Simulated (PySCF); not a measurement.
Isomers of C4H6. Isolated molecules, 0 K electronic values unless said otherwise. Strings in code marks are SMILES.

The S1–T1 gap (TDA) from two functionals at the same geometries (CAM-B3LYP-D3(BJ)/def2-TZVP), both in PySCF: PBE-D3(BJ)/def2-TZVP and CAM-B3LYP-D3(BJ)/def2-TZVP. Excitations are Tamm–Dancoff values on a coarser integration grid. The basis has no diffuse functions, so Rydberg states are missing or too high.

```csv
species,PBE-D3(BJ)/def2-TZVP (eV),CAM-B3LYP-D3(BJ)/def2-TZVP (eV)
`C#CCC`,1.05,1.16
`C1[C@H]2C[C@@H]12`,0.32,0.79
`C1(CC1)=C`,1.85,2.34
```

Over these rows, drawn at random from the members with no instability flagged (it was tested for open shells, ions and some series alone), PBE minus CAM-B3LYP-D3(BJ): mean -0.36 eV, from -0.50 eV to -0.11 eV.
